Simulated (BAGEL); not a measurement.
# doublet BH2SCl+: levels of theory compared

Aim: a comparison of 5 runs (UHF/STO-3G, UHF/3-21G, ROHF/6-31G*, UHF/6-31G*, ROHF/def2-SVPD) of doublet BH2SCl+. 

Program for the calculation: BAGEL 1.2.2.

17 further runs of the same task are left out: 17 set aside as unsound or not needed.

**1. The structure to begin with**

The species is BH2SCl+ (5 atoms), meant as a doublet with charge +1. As SMILES of the parent species, `SBCl`. Geometry: relaxed at PBE0-D4/def2-TZVP. This is one conformer, not always the lowest. That shape belongs to the parent species and isn't relaxed for this state.

Bond lengths: S1–B2 1.779 Å, B2–Cl3 1.745 Å, S1–H4 1.343 Å, B2–H5 1.189 Å. Angles: S1–B2–Cl3 118.6°, S1–B2–H5 122.1°, Cl3–B2–H5 119.3°, B2–S1–H4 96.0°.

**2. A single-point energy at UHF/STO-3G (density fitting with qzvpp-jkfit) (run 1)**

The input, calc.json:

```json
{ "bagel": [

{
  "title": "molecule",
  "basis": "sto-3g",
  "df_basis": "qzvpp-jkfit",
  "angstrom": true,
  "geometry": [
    { "atom": "S", "xyz": [      -1.294500,      -0.008800,      -0.323500 ] },
    { "atom": "B", "xyz": [       0.402900,      -0.217800,       0.164700 ] },
    { "atom": "Cl", "xyz": [       0.888700,      -1.738900,       0.868900 ] },
    { "atom": "H", "xyz": [      -1.157600,       1.248200,      -0.777100 ] },
    { "atom": "H", "xyz": [       1.210400,       0.643400,       0.025700 ] }
  ]
},

{
  "title": "uhf",
  "charge": 1,
  "nopen": 1
},

{
  "title": "print",
  "file": "orbitals.molden",
  "orbitals": true
}

]}
```

On the command line:

```console
$ BAGEL_NUM_THREADS=1 BAGEL calc.json > calc.out
```

The program printed:

```text
* using 1 threads per process

  ===============================================================
  ===============================================================

  *** Geometry ***

  { "atom" : "S", "xyz" : [     -2.446250,     -0.016630,     -0.611326 ] },
  { "atom" : "B", "xyz" : [      0.761371,     -0.411582,      0.311238 ] },
  { "atom" : "Cl", "xyz" : [      1.679400,     -3.286045,      1.641983 ] },
  { "atom" : "H", "xyz" : [     -2.187547,      2.358756,     -1.468506 ] },
  { "atom" : "H", "xyz" : [      2.287325,      1.215850,      0.048566 ] },

  Number of auxiliary basis functions:      367

  Since a DF basis is specified, we compute 2- and 3-index integrals:
    o Being stored without compression. Storage requirement is 0.002 GB

  Number of basis functions:       25
  Number of electrons      :       40

    * METHOD: MOLECULE                             0.08

  *** Open-shell HF ***

  === Nuclear Repulsion ===
   115.9794314719

      * DIIS with orbital gradients will be used.

  === UHF iteration (sto-3g) ===
      0       -872.97850505          0.03369479           0.02
      1       -873.06685308          0.00972768           0.02
      2       -873.07323843          0.00311694           0.02
      3       -873.07397989          0.00066039           0.02
      4       -873.07414158          0.00009856           0.02
      5       -873.07417393          0.00002553           0.02
      6       -873.07418226          0.00001861           0.02
      7       -873.07418641          0.00001215           0.02
      8       -873.07418780          0.00000305           0.02
      9       -873.07418778          0.00000059           0.02
     10       -873.07418780          0.00000019           0.02
     11       -873.07418781          0.00000011           0.02
     12       -873.07418781          0.00000006           0.02
     13       -873.07418781          0.00000002           0.02
     14       -873.07418781          0.00000001           0.02
     15       -873.07418781          0.00000001           0.02
    * SCF iteration converged.

    * S^2 (UHF) is 0.7584

    * Permanent dipole moment:
           (    1.290951,    -2.011298,     1.087221) a.u.

    * METHOD: UHF                                  0.33

    * METHOD: PRINT                                0.00

  ===============================================================
```

Wall time 0.54 s (1 thread of Arm Neoverse V1, shared host).

**3. The energy at UHF/3-21G (density fitting with qzvpp-jkfit) (run 2)**

The input, hf.json:

```json
{ "bagel" : [

{
  "title" : "molecule",
  "basis" : "3-21g",
  "df_basis" : "qzvpp-jkfit",
  "angstrom" : "true",
  "geometry" : [
    { "atom" : "S", "xyz" : [      -1.294500,      -0.008800,      -0.323500 ] },
    { "atom" : "B", "xyz" : [       0.402900,      -0.217800,       0.164700 ] },
    { "atom" : "Cl", "xyz" : [       0.888700,      -1.738900,       0.868900 ] },
    { "atom" : "H", "xyz" : [      -1.157600,       1.248200,      -0.777100 ] },
    { "atom" : "H", "xyz" : [       1.210400,       0.643400,       0.025700 ] }
  ]
},

{
  "title" : "uhf",
  "charge" : 1,
  "nopen" : 1
},

{
  "title" : "print",
  "file" : "orbitals.molden",
  "orbitals" : "true"
}

]}
```

On the command line:

```console
$ BAGEL_NUM_THREADS=1 BAGEL hf.json > hf.out
```

The program printed:

```text
* using 1 threads per process

  ===============================================================
  ===============================================================

  *** Geometry ***

  { "atom" : "S", "xyz" : [     -2.446250,     -0.016630,     -0.611326 ] },
  { "atom" : "B", "xyz" : [      0.761371,     -0.411582,      0.311238 ] },
  { "atom" : "Cl", "xyz" : [      1.679400,     -3.286045,      1.641983 ] },
  { "atom" : "H", "xyz" : [     -2.187547,      2.358756,     -1.468506 ] },
  { "atom" : "H", "xyz" : [      2.287325,      1.215850,      0.048566 ] },

  Number of auxiliary basis functions:      367

  Since a DF basis is specified, we compute 2- and 3-index integrals:
    o Being stored without compression. Storage requirement is 0.004 GB

  Number of basis functions:       39
  Number of electrons      :       40

    * METHOD: MOLECULE                             0.09

  *** Open-shell HF ***

  === Nuclear Repulsion ===
   115.9794314719

      * DIIS with orbital gradients will be used.

  === UHF iteration (3-21g) ===
      0       -878.13711489          0.03363095           0.03
      1       -878.21397483          0.01467610           0.03
      2       -878.22520392          0.00680443           0.03
      3       -878.22829976          0.00103866           0.03
      4       -878.22861189          0.00027403           0.03
      5       -878.22865371          0.00012225           0.03
      6       -878.22867172          0.00003163           0.03
      7       -878.22867461          0.00001297           0.03
      8       -878.22867566          0.00000597           0.03
      9       -878.22867593          0.00000354           0.03
     10       -878.22867600          0.00000193           0.03
     11       -878.22867601          0.00000079           0.03
     12       -878.22867602          0.00000041           0.03
     13       -878.22867602          0.00000033           0.03
     14       -878.22867603          0.00000024           0.03
     15       -878.22867603          0.00000011           0.03
     16       -878.22867603          0.00000007           0.03
     17       -878.22867603          0.00000005           0.03
     18       -878.22867603          0.00000003           0.03
     19       -878.22867603          0.00000002           0.03
     20       -878.22867603          0.00000002           0.03
     21       -878.22867603          0.00000001           0.03
    * SCF iteration converged.

    * S^2 (UHF) is 0.7612

    * Permanent dipole moment:
           (    1.005365,    -1.917896,     0.982663) a.u.

    * METHOD: UHF                                  0.72

    * METHOD: PRINT                                0.00

  ===============================================================
```

Wall time 0.95 s (1 thread of Arm Neoverse V1, shared host).

Runs 3 to 4 aren't shown in full; the table further down has their settings and results.

**4. The energy at ROHF/def2-SVPD (density fitting with qzvpp-jkfit) (run 5)**

Changes to calc.json since step 2:

```diff
@@ -4,3 +4,3 @@
   "title": "molecule",
-  "basis": "sto-3g",
+  "basis": "def2-svpd.json",
   "df_basis": "qzvpp-jkfit",
@@ -17,3 +17,3 @@
 {
-  "title": "uhf",
+  "title": "rohf",
   "charge": 1,
```

The basis set def2-SVPD is read from a file made from the Basis Set Exchange's data (not shown).

On the command line:

```console
$ BAGEL_NUM_THREADS=1 BAGEL calc.json > calc.out
```

The program printed:

```text
* using 1 threads per process

  ===============================================================
  ===============================================================

  *** Geometry ***

  { "atom" : "S", "xyz" : [     -2.446250,     -0.016630,     -0.611326 ] },
  { "atom" : "B", "xyz" : [      0.761371,     -0.411582,      0.311238 ] },
  { "atom" : "Cl", "xyz" : [      1.679400,     -3.286045,      1.641983 ] },
  { "atom" : "H", "xyz" : [     -2.187547,      2.358756,     -1.468506 ] },
  { "atom" : "H", "xyz" : [      2.287325,      1.215850,      0.048566 ] },

  Number of auxiliary basis functions:      367

  Since a DF basis is specified, we compute 2- and 3-index integrals:
    o Being stored without compression. Storage requirement is 0.024 GB

  Number of basis functions:       90
  Number of electrons      :       40

    * METHOD: MOLECULE                             0.13

  *** Open-shell HF ***

  === Nuclear Repulsion ===
   115.9794314719

      * DIIS with orbital gradients will be used.

  === ROHF iteration (def2-svpd.json) ===
      0       -882.22171604          0.02181451           0.08
      1       -882.29159599          0.00724844           0.09
      2       -882.30175611          0.00345492           0.09
      3       -882.30431607          0.00116406           0.08
      4       -882.30502599          0.00041709           0.08
      5       -882.30518022          0.00018799           0.08
      6       -882.30521152          0.00003890           0.08
      7       -882.30522649          0.00001525           0.09
      8       -882.30522811          0.00000537           0.09
      9       -882.30522776          0.00000341           0.08
     10       -882.30522769          0.00000264           0.08
     11       -882.30522773          0.00000180           0.08
     12       -882.30522774          0.00000089           0.08
     13       -882.30522775          0.00000032           0.08
     14       -882.30522775          0.00000020           0.08
     15       -882.30522775          0.00000011           0.09
     16       -882.30522775          0.00000005           0.08
     17       -882.30522775          0.00000002           0.09
     18       -882.30522775          0.00000001           0.09
    * SCF iteration converged.

    * S^2 (ROHF) is 0.7500

    * Permanent dipole moment:
           (    1.149651,    -1.675417,     0.923470) a.u.

    * METHOD: ROHF                                 1.73

    * METHOD: PRINT                                0.02

  ===============================================================
```

It took 2 s on 1 thread of Arm Neoverse V1, shared host; peak memory 0.096 GiB.

**5. All runs side by side**

```
run                                                                level  energy (Eh)   ⟨S²⟩  wall time
  1                        UHF/STO-3G (density fitting with qzvpp-jkfit)  -873.074188  0.758     0.54 s
  2                         UHF/3-21G (density fitting with qzvpp-jkfit)  -878.228676  0.761     0.95 s
  3  ROHF/6-31G* (density fitting with qzvpp-jkfit, spherical functions)  -882.538062  0.750      1.2 s
  4   UHF/6-31G* (density fitting with qzvpp-jkfit, spherical functions)  -882.542737  0.763      1.2 s
  5                    ROHF/def2-SVPD (density fitting with qzvpp-jkfit)  -882.305228  0.750        2 s
```

**6. Outcome**

| quantity | value |
| --- | --- |
| run 5: total energy | -882.30523 Eh |
| run 5: ⟨S²⟩ | 0.750 |

**Reading.** In run 1 the basis is minimal, so the values are rough. All runs together took 5.9 s, the longest 2 s.
